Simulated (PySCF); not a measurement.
**How the method moves the HOMO and LUMO of 3-methyl-1,4-pentadiene**

3-methyl-1,4-pentadiene, C₆H₁₀.
Numbering: `[CH2:1]=[CH:2][CH:3]([CH3:4])[CH:5]=[CH2:6]` (hydrogens: H7, H8 on C1; H9 on C2; H10 on C3; H11, H12, H13 on C4; H14 on C5; H15, H16 on C6)

Structure used (PBE0-D3(BJ)/def2-SVP), in Å, numbered top down from 1:
```xyz
16
C6H10 angstrom
C      1.9049   -0.4865    1.4561
C      0.8821   -0.8339    0.6738
C      0.0232    0.0894   -0.1532
C      0.4912    1.5401   -0.1541
C     -1.4032   -0.0176    0.3208
C     -2.4159   -0.5212   -0.3847
H      2.4568   -1.2373    2.0275
H      2.2372    0.5503    1.5572
H      0.5934   -1.8909    0.6190
H      0.0500   -0.2902   -1.1917
H     -0.1467    2.1482   -0.8115
H      0.4410    1.9761    0.8565
H      1.5302    1.6237   -0.5073
H     -1.5842    0.3501    1.3397
H     -2.2697   -0.9009   -1.4016
H     -3.4284   -0.5730    0.0242
```

Basis pcSseg-1 throughout (PySCF), one geometry. One conformer (not necessarily the lowest) at the PBE0-D3(BJ)/def2-SVP geometry, without solvent, vibrations or thermal averaging.

Q: How do the orbital energies, the gap and the dipole change with the method?

A: 
| method | kind | HOMO (eV) | LUMO (eV) | gap (eV) | μ (D) | SCF cycles |
| --- | --- | --- | --- | --- | --- | --- |
| BLYP | GGA | -6.03 | -0.96 | 5.07 | 0.22 | 15 |
| B97-D | GGA | -6.13 | -1.00 | 5.12 | 0.23 | 15 |
| OPBE | GGA | -6.16 | -0.98 | 5.17 | 0.24 | 15 |
| KT3 | GGA | -6.18 | -1.04 | 5.14 | 0.22 | 14 |
| KT2 | GGA | -6.20 | -1.11 | 5.09 | 0.22 | 15 |
| PBE | GGA | -6.21 | -1.12 | 5.09 | 0.22 | 15 |
| BP86 | GGA | -6.30 | -1.22 | 5.09 | 0.23 | 14 |
| LDA | LDA | -6.39 | -1.36 | 5.03 | 0.22 | 14 |
| B97-2 | global hybrid | -7.05 | -0.14 | 6.91 | 0.22 | 12 |
| B3LYP | global hybrid | -7.08 | -0.31 | 6.77 | 0.21 | 14 |
| PBE0 | global hybrid | -7.31 | -0.10 | 7.21 | 0.21 | 13 |
| mPW1PW91 | global hybrid | -7.33 | -0.11 | 7.22 | 0.22 | 13 |
| BHandHLYP | global hybrid | -8.24 | 1.06 | 9.30 | 0.20 | 12 |
| CAM-B3LYP | range-separated hybrid | -8.63 | 1.08 | 9.71 | 0.20 | 12 |
| wB97X-D | range-separated hybrid | -9.16 | 1.70 | 10.87 | 0.22 | 13 |
| HF | Hartree–Fock | -9.64 | 3.84 | 13.48 | 0.20 | 9 |
| LC-wPBE | range-separated hybrid | -10.05 | 2.22 | 12.28 | 0.21 | 12 |

The HOMO spans 4.02 eV, from BLYP down to LC-wPBE, and the gap runs from 5.03 eV (LDA) to 13.48 eV (HF). Over the methods BLYP (0 %), B97-D (0 %), OPBE (0 %), KT3 (0 %), KT2 (0 %), PBE (0 %), BP86 (0 %), LDA (0 %), B97-2 (21 %), B3LYP (20 %), PBE0 (25 %), mPW1PW91 (25 %), BHandHLYP (50 %), HF (100 %), a straight line through the gap against the share of exact exchange rises by 0.84 eV for each 10 % (correlation coefficient 1.000). The dipole ranges from 0.20 D (BHandHLYP) to 0.24 D (OPBE). This basis has no diffuse functions.

Time and hardware: 17 timed runs behind this (inputs of 16 atoms) took 4.8 to 28 s of wall time each (median 18 s), on one thread (processor not recorded). For example: HF/pcSseg-1 NMR shielding, 4.8 s; BHandHLYP/pcSseg-1 NMR shielding, 15 s; mPW1PW91/pcSseg-1 NMR shielding, 17 s; CAM-B3LYP/pcSseg-1 NMR shielding, 21 s; KT2/pcSseg-1 NMR shielding, 25 s; LC-wPBE/pcSseg-1 NMR shielding, 28 s. This isn't a like-for-like benchmark.
